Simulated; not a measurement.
Basis-set extrapolation for C$_{2}$H$_{5}$F$_{2}$N, SMILES `CC(N)(F)F` (PBE0-D4/def2-TZVP geometry, frozen core). Multiplicity 1, RHF reference.

```tsv
	def2-TZVPP	def2-QZVPP
HF	-332.136707	-332.151493
MP2 correlation	-1.050538	-1.136728
CCSD(T) correlation	-1.112522	not run
```

Energies in hartree. Use E(X) = E(∞) + A·exp(−7.88·√X) for Hartree–Fock and E(X) = E(∞) + B·X^(−2.97) for correlation, with X = 3 and 4, and add CCSD(T) minus MP2 of the smaller set to the MP2 limit.

Q: What is the CCSD(T) energy at the basis-set limit?

A: HF limit: -332.151493 + (-0.014786) × 0.13774 = -332.15353. MP2 limit: -1.136728 + (-0.086190) × 0.74074 = -1.20057. Higher-order term: -1.112522 − (-1.050538) = -0.06198. Total: -333.41608 hartree, 438.1 kJ/mol below CCSD(T)/def2-TZVPP.

Wall-clock times of runs on this molecule (10 atoms): PBE0-D4/def2-TZVPP single point, 1.1 s; PBE0-D4/def2-TZVP vibrational analysis, 48 s. They ran on 4 threads of Intel Xeon 6975P-C. The hosts were shared, so the times are rough. The program was a development build.
